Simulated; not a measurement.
The input, for the program:

```yaml
crystal:
  periodic: [false, false, false]
  atoms:
    - {symbol: C, position_ang: [0.000000, 0.000000, -1.609400]}
    - {symbol: B, position_ang: [0.000000, 0.000000, -0.204900]}
    - {symbol: Ge, position_ang: [0.000000, 0.000000, 1.814300]}
basis:
  gaussian: {orbitals: cc-pVTZ}
total_charge: 1
magnetization: {spin_polarized: true, initial_magnetization: 4}
hamiltonian: {xc: {name: PBE0}}
output: {orbitals: {seedname: orbitals}}
```

```sh
$ dft run in.yaml --threads 2 --pin off --events-out ev --progress --plain --max-ram 24576MiB --backend cuda --devices 0, --max-vram 18GiB
```

Log:

```
799 factors; their error is unknown
mean field evaluation 1: about -58193.4366 eV, gradient 3.9e1 eV
mean field evaluation 2: about -58091.9534 eV, gradient 9.3e1 eV
mean field evaluation 4: about -58205.8023 eV, gradient 1.0e1 eV
mean field evaluation 8: about -58206.7216 eV, gradient 5.5e-1 eV
mean field evaluation 16: about -58206.9410 eV, gradient 6.4e-4 eV
mean field -58206.94103344 eV, -2139.0656288973 hartree, gradient 2.2e-5 eV, S^2 6.004865; 2 other end points of the search recorded, 0 dependent functions left out
reference -58206.94105996 eV, -2139.0656298719 hartree; 23, 19 occupied and 80, 84 virtual orbitals, 799 factors
Total energy: -58206.94105996 eV, -2139.0656298719 hartree
```

Ran on 2 threads of AMD EPYC 7R13 with a shared H100 80 GB, shared host: 4 s wall, 0.77 GiB peak host memory.
